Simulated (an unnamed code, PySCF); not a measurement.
Species: C$_{5}$H$_{12}$O (charge 0, singlet). SMILES: CCC(O)CC
Coordinates optimised at B3LYP-D3(BJ)/def2-TZVP (unnamed code):
```xyz
18

C      2.5438    -0.0219    -0.3328
C      1.2136     0.7222    -0.3823
C      0.0052    -0.1732    -0.1172
C     -1.3175     0.5739    -0.2744
C     -2.5429    -0.3200    -0.1161
O      0.0968    -0.8038     1.1652
H      2.5860    -0.7948    -1.1039
H      2.6805    -0.5108     0.6318
H      3.3824     0.6574    -0.4950
H      1.0867     1.1967    -1.3600
H      1.2105     1.5358     0.3538
H      0.0242    -1.0106    -0.8224
H     -1.3469     1.3859     0.4628
H     -1.3302     1.0550    -1.2570
H     -2.5393    -0.8167     0.8542
H     -3.4657     0.2560    -0.2032
H     -2.5598    -1.0964    -0.8846
H      0.0850    -0.1129     1.8386
```
Charge 0, spin multiplicity 1.


Quantity: enthalpy of formation at 298 K (from the atomisation energy, B3LYP-D3(BJ)/def2-TZVP harmonic zero-point and thermal terms from PySCF, and the atoms' enthalpies of formation in the G2/97 table; no spin-orbit terms, and no core term in the frozen-core levels), in kJ/mol. Correlated levels leave the core frozen unless marked. UHF or UKS for open shells. No spin-orbit coupling. Non-relativistic. The coupled-cluster limit lacks core correlation, which all-electron functionals hold. CBS(X,Y): correlation extrapolated as X^-3; Hartree-Fock from the larger set. The bracket is a focal-point correction in the basis named.

```tsv
level	program	enthalpy of formation at 298 K (kJ/mol)
BLYP/def2-TZVPD	unnamed code	-188.0
RI-MP2/aug-cc-pVTZ	unnamed code	-254.9
CCSD/6-31G*	unnamed code	343.2
CCSD(T)/aug-cc-pVDZ	unnamed code	105.0
CCSD(T)/cc-pVTZ	unnamed code	-154.8
RI-MP2/CBS(aug-cc-pVTZ,aug-cc-pVQZ)+[CCSD(T)-MP2]/aug-cc-pVDZ	unnamed code	-303.3
CCSD(T)/CBS(cc-pVTZ,cc-pVQZ)	unnamed code	-301.9
```
